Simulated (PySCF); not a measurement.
Gas-phase reaction: t-C₂H₂Cl₂ + 2 CH₂ ⇌ 2 C₂H₃Cl

Computed with PySCF (xtb for GFN2) and rigid-rotor harmonic-oscillator thermochemistry at 1 bar. † marks an energy on the PBE0/def2-TZVP geometry and frequencies; other levels use their own. CCSD(T) freezes the core. Open shells (unrestricted): CH₂ (multiplicity 3); the rest are closed-shell singlets. GFN2 has no spin-polarisation term. CCSD(T) isn't extrapolated to the basis-set limit.

GFN2-xTB gives ΔH°(298 K) = -1014 kJ.

### Question
What do ωB97X-V/def2-TZVP†, CCSD(T)/def2-SVP†, PBE0/def2-TZVP give?

### Answer
ωB97X-V/def2-TZVP†: -750 kJ; CCSD(T)/def2-SVP†: -700 kJ; PBE0/def2-TZVP: -717 kJ. For scale, ΔH°(298 K) is -1014 kJ at this level, -743 kJ at ωB97M-V/def2-TZVP†, and runs from -1014 to -471 kJ over the 20 levels computed († marks an energy on the PBE0/def2-TZVP geometry).
